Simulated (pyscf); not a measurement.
H₃C–CH₂–SeH → H₂Se + ethylene (H₂C=CH₂) (elimination; singlet surface; C–Se, C–H broken, H–Se formed). Single points on ωB97X-D3(BJ)/def2-SVP structures (PySCF, gas phase). MP2 and CC: frozen core, UHF for open shells. ΔMP2 is the change of the MP2 total energy from the triple- to the quadruple-zeta basis. Energies in eV from the reactant's lowest minimum found.

```tsv
level	barrier	reaction energy
ωB97X-D3(BJ)/def2-TZVP	3.17	+1.24
B3LYP-D3(BJ)/def2-TZVP	2.69	+1.03
ωB97M-D3(BJ)/def2-TZVP	3.02	+1.07
HF/def2-TZVP	3.59	+0.80
MP2/def2-QZVPP	2.97	+1.21
CCSD/def2-TZVPP	3.13	+1.05
CCSD(T)/def2-TZVPP + ΔMP2(QZVPP)	2.87	+1.07
```

On the reactant side the descent stops at a less stable arrangement of the same molecule, probably with the C–C bond near eclipsed and not a true minimum, 0.15 eV over the lowest minimum found and 3.02 eV under the saddle at ωB97X-D3(BJ)/def2-TZVP. One saddle was located; it need not be the lowest between these sides. The CCSD(T) − MP2 part came from the unnamed code, without density fitting, on the same reference. The frozen core leaves the outer d or s,p core shells of the metals and heavy elements correlated in the MP2 and CC values, and def2-TZVPP describes them poorly, which can shift differences by a few kcal/mol. Elements up to Kr have no core potential and no relativistic terms here.
